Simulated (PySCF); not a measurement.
Gas-phase reaction: 3 C2HF3 + C3H6 (cyclic) ⇌ 3 CHF3 + 3 C2H2 (acetylene)

Computed with PySCF and rigid-rotor harmonic-oscillator thermochemistry at 1 bar. † marks an energy on the PBE0/def2-TZVP geometry and frequencies; other levels use their own. CCSD(T) freezes the core. 6-31G* has spherical d functions here. All species are closed-shell singlets. B3LYP is the form with VWN-RPA correlation. CCSD(T) isn't extrapolated to the basis-set limit.

```csv
level,"ΔH°(298 K), kJ"
B3LYP/6-31G*,[?]
B3LYP/def2-TZVP†,[?]
BLYP/def2-TZVP†,56
CCSD(T)/def2-SVP†,45
CCSD(T)/def2-TZVPP†,29
M06-2X/def2-TZVP†,73
PBE/def2-SVP,[?]
PBE0/def2-QZVP†,[?]
ωB97X-V/def2-TZVP†,110
```

**Question.** Complete the blanks.

**Answer.** 
- B3LYP/6-31G*, ΔH°(298 K), kJ: 136
- B3LYP/def2-TZVP†, ΔH°(298 K), kJ: 70
- PBE/def2-SVP, ΔH°(298 K), kJ: 200
- PBE0/def2-QZVP†, ΔH°(298 K), kJ: 143
